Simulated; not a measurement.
bcc Li was calculated with PBE (plane waves, PAW).

A relaxed, unreconstructed slab of the (310) face has 10 atoms, two equal faces of 18.642 Å² each and an energy of -2045.7202 eV. A bulk cell of 10 atoms with the same orientation and in-plane k mesh has -2046.8689 eV. Energies are extrapolated to zero smearing.

Settings: plane-wave cutoff 500 eV, 16×16×1 k mesh (along the axes of the cell as run), Fermi–Dirac smearing 0.1 eV, scalar-relativistic PAW data made under PBE.

Worked out: γ = (E_slab − N E_bulk per atom)/2A = [-2045.7202 − 10 × (-2046.8689/10)]/(2 × 18.642) = 0.0308 eV/Å². With 16.022 J/m² per eV/Å² this is 0.49 J/m², or 0.57 eV per surface cell and face.
